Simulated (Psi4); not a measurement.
# revPBE/cc-pVDZ run of C4H4N2 (pyrazine), part 2 of 2

Psi4 1.11.

## 3. The distorted shape, same level

The input, job.py:

```python
import psi4

psi4.set_memory('1600 MB')
psi4.set_num_threads(1)
psi4.set_output_file('run.log', False)

molecule = psi4.geometry("""
0 1
C
C 1 1.388385
N 2 1.326633 1 121.96822
C 3 1.32662 2 116.06406 1 0.00648
C 4 1.388316 3 121.96891 2 -0.00974
N 1 1.326647 2 121.96709 3 0.00017
H 1 2.3895 6 117.21521 5 179.9966
H 2 1.086159 3 117.21855 4 -179.99679
H 4 1.086137 3 117.21458 2 -179.99986
H 5 1.086169 6 117.21206 1 -179.99268
symmetry c1
no_reorient
no_com
""")

psi4.set_options({
    'basis': 'cc-pVDZ',
    'puream': True,
    'e_convergence': 1e-09,
    'd_convergence': 1e-08,
    'scf_type': 'pk',
    'dft_radial_points': 99,
    'dft_spherical_points': 590,
})

E, wfn = psi4.gradient("revpbe", return_wfn=True)
psi4.oeprop(wfn, "QUADRUPOLE", "MAYER_INDICES", "MULLIKEN_CHARGES")
print('gradient / Eh bohr^-1')
print(E.np.round(6))
print(f'energy = {wfn.energy():.10f} Eh')
for k, v in sorted(psi4.core.scalar_variables().items()):
    print(f'{k:45s} {v:18.10f}')
```

Launch:

```bash
python job.py
```

run.log:

```text
[ 0.00000588 -0.03689948 -0.0061452 ]
 [-0.00000924  0.00547995 -0.01405405]
 [ 0.00001502  0.00874184 -0.00445221]
[... 5 lines of this table left out ...]
 [ 0.00000361  0.01086888  0.00625095]]

    h
    h
    h

    -----------------------------------------------------------------------

    Memory:     1.5 GiB
    Threads:    1
                ecpint, einsums, f̶o̶r̶t̶e̶, gauxc, gcp, g̶d̶m̶a̶, geometric, g̶p̶u̶_̶d̶f̶c̶c̶,
                i̶n̶t̶e̶g̶r̶a̶t̶o̶r̶x̶x̶, i̶p̶i̶, libefp, m̶d̶i̶, m̶p̶2̶d̶, m̶r̶c̶c̶, ooo,
                o̶p̶e̶n̶f̶e̶r̶m̶i̶o̶n̶p̶s̶i̶4̶, pcmsolver, p̶s̶i̶4̶f̶o̶c̶k̶c̶i̶, p̶s̶i̶x̶a̶s̶,
                p̶y̶e̶i̶n̶s̶u̶m̶s̶, r̶e̶s̶p̶, s̶i̶m̶i̶n̶t̶, s̶n̶s̶m̶p̶2̶,
                v̶2̶r̶d̶m̶_̶c̶a̶s̶s̶c̶f̶

gradient() will perform analytic gradient computation.

   => Loading Basis Set <=

    Name: CC-PVDZ
    Role: ORBITAL
    Keyword: BASIS

         ---------------------------------------------------------
                                   SCF
                              RKS Reference
                        1 Threads,   1525 MiB Core
         ---------------------------------------------------------

  ==> Geometry <==

    Molecular point group: c1
    Full point group: C1

    Geometry (in Angstrom), charge = 0, multiplicity = 1:

       Center              X                  Y                   Z               Mass
    ------------   -----------------  -----------------  -----------------  -----------------
         C           -0.000033170779     1.111351069075    -0.685802958133    12.000000000000
         C           -0.000033170779     1.111351069075     0.702582041867    12.000000000000
         N           -0.000033170779    -0.014087282383     1.404966291232    14.003074004430
[... 6 lines of this table left out ...]
         H            0.000156601386    -2.072359345609    -1.242160438690     1.007825032230

  Running in c1 symmetry.

  Rotational constants: A =      0.20752  B =      0.19002  C =      0.09919 [cm^-1]
  Rotational constants: A =   6221.23225  B =   5696.50857  C =   2973.65947 [MHz]
  Nuclear repulsion =  206.276627920607098

  Charge       = 0
  Multiplicity = 1
  Electrons    = 42
  Nalpha       = 21
  Nbeta        = 21

  ==> Algorithm <==

  SCF Algorithm Type is PK.
  DIIS enabled.
  MOM disabled.
  Fractional occupation disabled.
  Guess Type is SAD.
  Energy threshold   = 1.00e-09
  Density threshold  = 1.00e-08
  Integral threshold = 1.00e-12

  ==> Primary Basis <==

  Basis Set: CC-PVDZ
    Blend: CC-PVDZ
    Number of shells: 48
    Number of basis functions: 104
    Number of Cartesian functions: 110
    Spherical Harmonics?: true
    Max angular momentum: 2

  ==> DFT Potential <==

   => LibXC <=

    Version 7.1.2

   => Composite Functional: REVPBE <=

    revPBE GGA Exchange-Correlation Functional

    Deriv               =              1
    GGA                 =           TRUE
    Meta                =          FALSE

    Exchange Hybrid     =          FALSE
    MP2 Hybrid          =          FALSE

   => Exchange Functionals <=

    1.0000   XC_GGA_X_PBE_R

   => Correlation Functionals <=

    1.0000     XC_GGA_C_PBE

   => LibXC Density Thresholds  <==

    XC_GGA_C_PBE:  1.00E-12
    XC_GGA_X_PBE_R:  1.00E-15

   => Molecular Quadrature <=

    Radial Scheme          =       TREUTLER
    Pruning Scheme         =           NONE
    Nuclear Scheme         =       TREUTLER

    Blocking Scheme        =         OCTREE
    BS radius alpha        =              1
    Pruning alpha          =              1
    Radial Points          =             99
    Spherical Points       =            590
    Total Points           =         546291
    Total Blocks           =           3850
    Max Points             =            256
    Max Functions          =            104
    Weights Tolerance      =       1.00E-15

  ==> Integral Setup <==

  Using in-core PK algorithm.
   Calculation information:
      Number of atoms:                  10
      Number of AO shells:              48
      Number of primitives:            152
      Number of atomic orbitals:       110
      Number of basis functions:       104

      Integral cutoff                 1.00e-12
      Number of threads:                 1

  Performing in-core PK
  Using 29817060 doubles for integral storage.
  We computed 664956 shell quartets total.
  Whereas there are 692076 unique shell quartets.

  ==> DiskJK: Disk-Based J/K Matrices <==

    J tasked:                  Yes
    K tasked:                   No
    wK tasked:                  No
    Memory [MiB]:              892
    Schwarz Cutoff:          1E-12

  Cached 16.7% of DFT collocation blocks in 0.237 [GiB].

  Minimum eigenvalue in the overlap matrix is 1.7971983137E-03.
  Reciprocal condition number of the overlap matrix is 3.2350013696E-04.
    Using symmetric orthogonalization.

  ==> Pre-Iterations <==

  SCF Guess: Superposition of Atomic Densities via on-the-fly atomic UHF (no occupation information).

   -------------------------
    Irrep   Nso     Nmo
   -------------------------
     A        104     104
   -------------------------
    Total     104     104
   -------------------------

  ==> Iterations <==

                        Total Energy        Delta E     RMS |[F,P]|

   @RKS iter SAD:  -263.82399118100028   -2.63824e+02   0.00000e+00
   @RKS iter   1:  -263.52162427894461    3.02367e-01   8.08977e-03 ADIIS/DIIS
   @RKS iter   2:  -262.67388287955640    8.47741e-01   1.37824e-02 ADIIS/DIIS
   @RKS iter   3:  -263.98847561541305   -1.31459e+00   3.74784e-03 ADIIS/DIIS
   @RKS iter   4:  -263.94661574707430    4.18599e-02   4.14527e-03 ADIIS/DIIS
   @RKS iter   5:  -264.08890485467720   -1.42289e-01   1.79008e-03 ADIIS/DIIS
   @RKS iter   6:  -264.10872205971458   -1.98172e-02   6.06384e-04 ADIIS/DIIS
   @RKS iter   7:  -264.11012440352954   -1.40234e-03   4.30499e-04 ADIIS/DIIS
   @RKS iter   8:  -264.11111310450400   -9.88701e-04   7.95412e-05 DIIS
   @RKS iter   9:  -264.11114742621260   -3.43217e-05   4.16149e-05 DIIS
   @RKS iter  10:  -264.11116347577484   -1.60496e-05   7.27749e-06 DIIS
   @RKS iter  11:  -264.11116228992842    1.18585e-06   1.05231e-05 DIIS
   @RKS iter  12:  -264.11116373627709   -1.44635e-06   2.68801e-06 DIIS
   @RKS iter  13:  -264.11116380849683   -7.22197e-08   1.10090e-06 DIIS
   @RKS iter  14:  -264.11116382097657   -1.24797e-08   3.69663e-07 DIIS
   @RKS iter  15:  -264.11116382275731   -1.78073e-09   2.47678e-08 DIIS
   @RKS iter  16:  -264.11116382276271   -5.40012e-12   5.89278e-09 DIIS
  Energy and wave function converged.

  ==> Post-Iterations <==

   Electrons on quadrature grid:
      Ntotal   =   41.9999994475 ; deviation = -5.525e-07

    Orbital Energies [Eh]
    ---------------------

    Doubly Occupied:

       1A    -14.058930     2A    -14.052490     3A     -9.995120
       4A     -9.978411     5A     -9.975755     6A     -9.971150
       7A     -0.933622     8A     -0.862409     9A     -0.727190
      10A     -0.619839    11A     -0.607603    12A     -0.490000
      13A     -0.486011    14A     -0.434093    15A     -0.408709
      16A     -0.385272    17A     -0.324873    18A     -0.292642
      19A     -0.268768    20A     -0.267250    21A     -0.209508

    Virtual:

      22A     -0.138021    23A     -0.100060    24A     -0.070085
      25A      0.047564    26A      0.070193    27A      0.080080
      28A      0.092475    29A      0.138601    30A      0.236364
[... 24 lines of this table left out ...]
     103A      2.792934   104A      3.234391

    Final Occupation by Irrep:
              A
    DOCC [    21 ]
    NA   [    21 ]
    NB   [    21 ]

  @RKS Final Energy:  -264.11116382276271

   => Energetics <=

    Nuclear Repulsion Energy =            206.2766279206070976
    One-Electron Energy =                -763.5294988078846927
    Two-Electron Energy =                 329.9019230610904287
    DFT Exchange-Correlation Energy =     -36.7602159965755320
    Empirical Dispersion Energy =           0.0000000000000000
    VV10 Nonlocal Energy =                  0.0000000000000000
    Total Energy =                       -264.1111638227627054

Computation Completed

Properties will be evaluated at   0.000000,   0.000000,   0.000000 [a0]

Properties computed using the SCF density matrix

 Multipole Moments:

 ------------------------------------------------------------------------------------
     Multipole            Electronic (a.u.)      Nuclear  (a.u.)        Total (a.u.)
 ------------------------------------------------------------------------------------

 L = 1.  Multiply by 2.5417464519 to convert [e a0] to [Debye]
 Dipole X            :         -0.0000622            0.0001280            0.0000658
 Dipole Y            :         -1.9596319            0.9966035           -0.9630284
 Dipole Z            :          1.0879742           -0.5945270            0.4934472
 Magnitude           :                                                    1.0820878

 ------------------------------------------------------------------------------------

	total time  =         41 seconds =       0.68 minutes

         ------------------------------------------------------------
                                   SCF GRAD
         ------------------------------------------------------------

  ==> Geometry <==

    Molecular point group: c1
    Full point group: C1

    Geometry (in Angstrom), charge = 0, multiplicity = 1:

       Center              X                  Y                   Z               Mass
    ------------   -----------------  -----------------  -----------------  -----------------
         C           -0.000033170779     1.111351069075    -0.685802958133    12.000000000000
         C           -0.000033170779     1.111351069075     0.702582041867    12.000000000000
         N           -0.000033170779    -0.014087282383     1.404966291232    14.003074004430
[... 6 lines of this table left out ...]
         H            0.000156601386    -2.072359345609    -1.242160438690     1.007825032230

  Nuclear repulsion =  206.276627920607098

  ==> Basis Set <==

  Basis Set: CC-PVDZ
    Blend: CC-PVDZ
    Number of shells: 48
    Number of basis functions: 104
    Number of Cartesian functions: 110
    Spherical Harmonics?: true
    Max angular momentum: 2

  ==> DirectJKGrad: Integral-Direct SCF Gradients <==

    Gradient:                    1
    J tasked:                  Yes
    K tasked:                   No
    wK tasked:                  No
    Integrals threads:           1
    Schwarz Cutoff:          1E-12

  ==> DFT Potential <==

   => LibXC <=

    Version 7.1.2

   => Composite Functional: REVPBE <=

    revPBE GGA Exchange-Correlation Functional

    Deriv               =              1
    GGA                 =           TRUE
    Meta                =          FALSE

    Exchange Hybrid     =          FALSE
    MP2 Hybrid          =          FALSE

   => Exchange Functionals <=

    1.0000   XC_GGA_X_PBE_R

   => Correlation Functionals <=

    1.0000     XC_GGA_C_PBE

   => LibXC Density Thresholds  <==

    XC_GGA_C_PBE:  1.00E-12
    XC_GGA_X_PBE_R:  1.00E-15

   => Molecular Quadrature <=

    Radial Scheme          =       TREUTLER
    Pruning Scheme         =           NONE
    Nuclear Scheme         =       TREUTLER

    Blocking Scheme        =         OCTREE
    BS radius alpha        =              1
    Pruning alpha          =              1
    Radial Points          =             99
    Spherical Points       =            590
    Total Points           =         546291
    Total Blocks           =           3850
    Max Points             =            256
    Max Functions          =            104
    Weights Tolerance      =       1.00E-15

  -Total Gradient:
     Atom            X                  Y                   Z
    ------   -----------------  -----------------  -----------------
       1        0.000001296135     0.002209647520     0.045519737285
       2        0.000005876638    -0.036899484391    -0.006145196366
       3       -0.000009239541     0.005479952497    -0.014054052484
[... 6 lines of this table left out ...]
      10        0.000003614734     0.010868879907     0.006250948279

	total time  =         14 seconds =       0.23 minutes

Properties will be evaluated at   0.000000,   0.000000,   0.000000 [a0]
OEProp: No title given, name of density matrix used for the following properties is 'SCF density'

 Multipole Moments:

 ------------------------------------------------------------------------------------
     Multipole            Electronic (a.u.)      Nuclear  (a.u.)        Total (a.u.)
 ------------------------------------------------------------------------------------

 L = 1.  Multiply by 2.5417464519 to convert [e a0] to [Debye]
 Dipole X            :         -0.0000622            0.0001280            0.0000658
 Dipole Y            :         -1.9596319            0.9966035           -0.9630284
 Dipole Z            :          1.0879742           -0.5945270            0.4934472
 Magnitude           :                                                    1.0820878

 L = 2.  Multiply by 1.3450342976 to convert [e a0^2] to [Debye ang]
 Quadrupole XX       :        -26.5807780            0.0000005          -26.5807774
 Quadrupole XY       :          0.0075840           -0.0078180           -0.0002340
 Quadrupole XZ       :         -0.0008066            0.0007070           -0.0000996
[... 5 lines of this table left out ...]
 Traceless ZZ        :        -51.9387769           49.1465821           -2.7921948

 ------------------------------------------------------------------------------------
  Mulliken Charges: (a.u.)
   Center  Symbol    Alpha    Beta     Spin     Total
       1     C     3.01350  3.01350  0.00000 -0.02699
       2     C     2.93355  2.93355  0.00000  0.13290
       3     N     3.56857  3.56857  0.00000 -0.13714
[... 6 lines of this table left out ...]
      10     H     0.49541  0.49541  0.00000  0.00918

   Total alpha = 21.00000, Total beta = 21.00000, Total charge =  0.00000

  Mayer Bond Indices:

  Irrep: 1 Size: 10 x 10

                 1                   2                   3                   4                   5

    1     0.00000000000000     1.37181603411024     0.04492152019656     0.10572013649230     0.02098687636366
    2     1.37181603411024     0.00000000000000     1.52530957541268     0.01583454809996     0.10560401075866
    3     0.04492152019656     1.52530957541268     0.00000000000000     1.52111063615260     0.01096793500987
[... 6 lines of this table left out ...]
   10     0.01068407098773     0.00141807079502     0.01197328085242    -0.00012600363298     0.95192024477785

                 6                   7                   8                   9                  10

    1     1.59778510152629     0.70924765775720     0.00194941430808     0.00370429866632     0.01068407098773
    2     0.00996794615268     0.04138787173583     0.95241031943939     0.00788429223455     0.00141807079502
    3     0.08746270304381     0.06827913130108     0.00794213835661     0.00639076376348     0.01197328085242
[... 6 lines of this table left out ...]
   10     0.00688330523382     0.00059110446384     0.00060965839543    -0.00173854885981     0.00000000000000

  Atomic Valences:

 #  #
 Irrep: 1
      1:    3.866815110408373
      2:    4.031632668739004
      3:    3.284357684089093
      4:    4.027258990648123
      5:    4.022869317227076
      6:    3.328852575829003
      7:    0.987375378996842
      8:    0.988514343541678
      9:    0.984966000796761
     10:    0.982215183013319
```

The script printed:

```text
gradient / Eh bohr^-1
[[ 1.0000e-06  2.2100e-03  4.5520e-02]
 [ 6.0000e-06 -3.6899e-02 -6.1450e-03]
 [-9.0000e-06  5.4800e-03 -1.4054e-02]
 [ 1.5000e-05  8.7420e-03 -4.4520e-03]
 [-1.3000e-05  2.1888e-02  6.3380e-03]
 [-0.0000e+00 -4.7761e-02 -7.5500e-04]
 [ 0.0000e+00  3.4758e-02 -2.2050e-02]
 [ 0.0000e+00 -9.4830e-03 -5.4600e-03]
 [-4.0000e-06  1.0197e-02 -5.1940e-03]
 [ 4.0000e-06  1.0869e-02  6.2510e-03]]
energy = -264.1111638228 Eh
CURRENT ENERGY                                   -264.1111638228
CURRENT REFERENCE ENERGY                         -264.1111638228
DD SOLVATION ENERGY                                 0.0000000000
DFT FUNCTIONAL TOTAL ENERGY                      -264.1111638228
DFT TOTAL ENERGY                                 -264.1111638228
DFT VV10 ENERGY                                     0.0000000000
DFT XC ENERGY                                     -36.7602159966
GRID ELECTRONS ALPHA                               20.9999997237
GRID ELECTRONS BETA                                20.9999997237
GRID ELECTRONS TOTAL                               41.9999994475
NUCLEAR REPULSION ENERGY                          206.2766279206
ONE-ELECTRON ENERGY                              -763.5294988079
PCM POLARIZATION ENERGY                             0.0000000000
PE ENERGY                                           0.0000000000
SCF ITERATION ENERGY                             -264.1111638228
SCF ITERATIONS                                     16.0000000000
SCF TOTAL ENERGY                                 -264.1111638228
TWO-ELECTRON ENERGY                               329.9019230611
XC GRID RADIAL POINTS                              99.0000000000
XC GRID SPHERICAL POINTS                          590.0000000000
XC GRID TOTAL POINTS                           546291.0000000000
```

Wall time 56 s (1 thread of Intel Xeon Platinum 8488C (Sapphire Rapids), shared host); peak memory 0.74 GiB.

## 4. Summary of results

This closing draws on all 2 parts.

Level: revPBE/cc-pVDZ.

| quantity | value |
| --- | --- |
| first shape: total energy | -264.26600 Eh |
| first shape: dipole moment | 0.00 D |
| first shape: HOMO energy | -5.45 eV |
| first shape: LUMO energy | -2.14 eV |
| first shape: HOMO–LUMO gap | 3.31 eV |
| first shape: largest force on an atom | 1.500 eV/Å |
| distorted shape: total energy | -264.11116 Eh |
| distorted shape: dipole moment | 2.75 D |
| distorted shape: HOMO energy | -5.70 eV |
| distorted shape: LUMO energy | -3.76 eV |
| distorted shape: HOMO–LUMO gap | 1.95 eV |
| distorted shape: largest force on an atom | 2.456 eV/Å |
| energy change with the C1–H7 bond stretched from 1.086 to 2.389 Å | 4.213 eV |

What this shows: One bond (distorted shape) is far stretched, which a spin-restricted single reference describes badly; a broken-symmetry solution may lie lower. With the C1–H7 bond stretched from 1.086 to 2.389 Å the energy rises by 4.21 eV (407 kJ/mol). The first shape isn't relaxed at this level, so the change isn't measured from a minimum. A restricted reference can't describe the breaking bond well at this length. The largest force (first shape) is 1.50 eV/Å: the shape isn't a stationary point for this species at this level. Mulliken charges (first shape) run from -0.16 on N6 to +0.09 on C4; they depend strongly on the basis.
